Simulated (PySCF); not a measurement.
# One shape, several levels: C5H12S (SMILES CC(C)(C)CS)

We compute a comparison of 4 runs (BHLYP/6-31G*, M06-2X/6-31G*, r2SCAN/6-31G*, wB97X/6-31G*) of C5H12S. Input form: a Python script.

The calculation is run with PySCF 2.14.0.

1 further run of the same task is left out (set aside as unsound or not needed).

### Step 1. The molecule

The species is C5H12S (18 atoms), meant as a singlet with charge 0. As SMILES, `CC(C)(C)CS`. The S6–H18 distance was set to 2.926 Å, away from the relaxed value. At this shape a bond of the SMILES string is far longer than usual.

Bond lengths: C1–C2 1.530 Å, C2–C3 1.532 Å, C2–C4 1.528 Å, C2–C5 1.533 Å, C5–S6 1.826 Å, C1–H7 1.087 Å, C1–H8 1.088 Å, C1–H9 1.089 Å, C3–H10 1.088 Å, C3–H11 1.087 Å, C3–H12 1.088 Å, C4–H13 1.088 Å, C4–H14 1.087 Å, C4–H15 1.087 Å, C5–H16 1.090 Å, C5–H17 1.090 Å. Some angles: C1–C2–C3 109.3°, C1–C2–C4 109.8°, C1–C2–C5 110.7°, C3–C2–C4 109.7°, C3–C2–C5 107.4°, C4–C2–C5 109.9°, C2–C5–S6 115.3°, C2–C1–H7 110.1°, C2–C1–H8 110.8°, C2–C1–H9 110.8°.

### Step 2. A single-point energy at BHLYP/6-31G(d) (spherical functions) (run 1)

Contents of input.py:

```python
from pyscf import gto, dft

mol = gto.M(
    atom=[
    ('C', (0.123035, 0.074843, -0.490563)),
    ('C', (0.958215, 1.338173, -0.275963)),
    ('C', (2.323005, 0.949773, 0.302187)),
    ('C', (1.150235, 2.064933, -1.606703)),
    ('C', (0.281205, 2.271403, 0.735087)),
    ('S', (-1.374935, 2.873193, 0.254587)),
    ('H', (0.659505, -0.622927, -1.129053)),
    ('H', (-0.821945, 0.312973, -0.973903)),
    ('H', (-0.081675, -0.419067, 0.457967)),
    ('H', (2.930965, 1.833383, 0.483347)),
    ('H', (2.854335, 0.305703, -0.394353)),
    ('H', (2.205555, 0.414713, 1.242227)),
    ('H', (1.794645, 2.932083, -1.479633)),
    ('H', (1.604395, 1.401943, -2.338733)),
    ('H', (0.193045, 2.404393, -1.995493)),
    ('H', (0.181905, 1.789463, 1.707977)),
    ('H', (0.869235, 3.181543, 0.854607)),
    ('H', (-2.784090, 0.344180, 0.682110)),
],
    max_memory=1860,
    basis='6-31g*',
    verbose=3,
)

mf = dft.RKS(mol)
mf.xc = 'bhandhlyp'
mf.grids.level = 5
mf.conv_tol = 1e-10
mf.kernel()
if not mf.converged:
    mf = mf.newton().run(mf.mo_coeff, mf.mo_occ)

etot = mf.e_tot
print('E = %.10f Eh' % etot)
```

The run is started by

```bash
OMP_NUM_THREADS=1 python input.py
```

The program printed:

```text
converged SCF energy = -595.606287955359
E = -595.6062879554 Eh
```

Wall time 83 s (1 thread of Intel Xeon at 2.70GHz, shared host); peak memory 0.63 GiB.

### Step 3. A single-point energy at M06-2X/6-31G(d) (spherical functions) (run 2)

Contents of job.py:

```python
from pyscf import gto, dft

molecule = gto.M(
    atom='''
C    0.123035   0.074843  -0.490563
C    0.958215   1.338173  -0.275963
C    2.323005   0.949773   0.302187
C    1.150235   2.064933  -1.606703
C    0.281205   2.271403   0.735087
S   -1.374935   2.873193   0.254587
H    0.659505  -0.622927  -1.129053
H   -0.821945   0.312973  -0.973903
H   -0.081675  -0.419067   0.457967
H    2.930965   1.833383   0.483347
H    2.854335   0.305703  -0.394353
H    2.205555   0.414713   1.242227
H    1.794645   2.932083  -1.479633
H    1.604395   1.401943  -2.338733
H    0.193045   2.404393  -1.995493
H    0.181905   1.789463   1.707977
H    0.869235   3.181543   0.854607
H   -2.784090   0.344180   0.682110
''',
    basis='6-31g*',
    spin=0,
    verbose=3,
    max_memory=1860,
)

mf = dft.RKS(molecule)
mf.xc = 'm06-2x'
mf.grids.level = 5
mf.conv_tol = 1e-10
mf.kernel()
if not mf.converged:
    mf = mf.newton().run(mf.mo_coeff, mf.mo_occ)

energy = mf.e_tot
print(f'total energy: {energy:.8f} hartree')
```

The run is started by

```bash
OMP_NUM_THREADS=1 python job.py
```

The program printed:

```text
converged SCF energy = -595.619150419255
total energy: -595.61915042 hartree
```

Run time: 2.3 min. Hardware: 1 thread of Intel Xeon at 2.70GHz, shared host; peak memory 0.69 GiB.

Run 3 isn't shown in full; the table further down has it.

### Step 4. The energy at wB97X/6-31G(d) (spherical functions) (run 4)

Contents of run.py:

```python
from pyscf import gto, dft

mol = gto.M(
    atom='''
C      0.232502     0.141433    -0.927030
C      1.810764     2.528780    -0.521494
C      4.389843     1.794811     0.571051
C      2.173629     3.902158    -3.036229
C      0.531400     4.292330     1.389113
S     -2.598251     5.429548     0.481100
H      1.246284    -1.177161    -2.133601
H     -1.553251     0.591433    -1.840410
H     -0.154343    -0.791922     0.865432
H      5.538721     3.464592     0.913393
H      5.393911     0.577695    -0.745219
H      4.167895     0.783694     2.347469
H      3.391388     5.540834    -2.796101
H      3.031867     2.649288    -4.419565
H      0.364802     4.543644    -3.770935
H      0.343751     3.381595     3.227609
H      1.642616     6.012245     1.614973
H     -5.261168     0.650406     1.289001
''',
    basis='6-31g*',
    verbose=3,
    unit='bohr',
    charge=0,
    max_memory=1860,
)

ks = dft.RKS(mol, xc='wb97x')
ks.conv_tol = 1e-10
ks.grids.level = 5
ks.kernel()
if not ks.converged:
    ks = ks.newton().run(ks.mo_coeff, ks.mo_occ)

e_final = ks.e_tot
print('Final energy', e_final)
```

The run is started by

```bash
OMP_NUM_THREADS=1 python run.py
```

The program printed:

```text
converged SCF energy = -595.687651403333
Final energy -595.6876514033335
```

It took 2.3 min on 1 thread of Intel Xeon at 2.70GHz, shared host; peak memory 0.63 GiB.

### Step 5. The series

| run | level | energy (Eh) | dipole moment (D) | HOMO energy (eV) | LUMO energy (eV) | wall time |
| --- | --- | --- | --- | --- | --- | --- |
| 1 | BHLYP/6-31G* (spherical functions) | -595.606288 | 1.93 | -7.90 | -3.93 | 83 s |
| 2 | M06-2X/6-31G* (spherical functions) | -595.619150 | 1.85 | -7.95 | -3.98 | 2.3 min |
| 3 | r2SCAN/6-31G* (spherical functions) | -595.604282 | 2.07 | -5.70 | -5.39 | 2.3 min |
| 4 | wB97X/6-31G* (spherical functions) | -595.687651 | 1.94 | -9.17 | -2.95 | 2.3 min |

### Step 6. Summary of results

| quantity | value |
| --- | --- |
| run 4: total energy | -595.68765 Eh |
| run 4: dipole moment | 1.94 D |
| run 4: HOMO energy | -9.17 eV |
| run 4: LUMO energy | -2.95 eV |
| run 4: HOMO–LUMO gap | 6.23 eV |

The dipole moment (its size) runs from 1.85 D (M06-2X/6-31G*) to 2.07 D (r2SCAN/6-31G*). The HOMO–LUMO gap runs from 0.30 eV (r2SCAN/6-31G*) to 6.23 eV (wB97X/6-31G*). Totals of different functionals can't be ranked against each other. In runs 1, 2, 3, 4 a closed-shell determinant meets a far-stretched bond, which it describes badly. All runs together took 8.2 min, the longest 2.3 min.
